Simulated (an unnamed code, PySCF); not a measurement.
# Rock-salt MgS: band gap by level of theory

No measured gap is used here.

| level (code) | value (eV) | cell (Å³/atom) |
|---|---|---|
| LDA (unnamed code) | 2.56 (indirect) | 17.61 |
| PBE (unnamed code) | 2.79 (indirect) | 17.61 |
| PBEsol (unnamed code) | 2.70 (indirect) | 17.61 |
| rVV10 (unnamed code) | 2.70 | 17.97 |
| r²SCAN-D4 (unnamed code) | 3.49 | 17.41 |
| B3LYP (VWN-RPA form) (unnamed code) | 4.22 (indirect) | 17.61 |
| Hartree–Fock (PySCF) | 10.47 ± 0.1 | 17.61 |
| G0W0@HSE06+SOC (unnamed code) | 4.83 ± 0.003 | 17.61 |

Computed values are for a static lattice.  A ± on a computed value is a rough bar: the spread of its extrapolation, a floor set from checks against published values, or a statistical error. rVV10, r²SCAN-D4: the gap is read on the k mesh or supercell of the run alone and can be too large. G0W0@HSE06+SOC: GW on a hybrid start was not checked against another program. Values are at the measured cell; rVV10 at the level's own equilibrium cell; r²SCAN-D4 at the level's own equilibrium cell. Cutoffs and k meshes differ between the levels. The unnamed code's density-functional and Hartree–Fock values are scalar-relativistic unless marked +SOC, with PAW data made under PBE.

The unnamed code is a first-principles code.
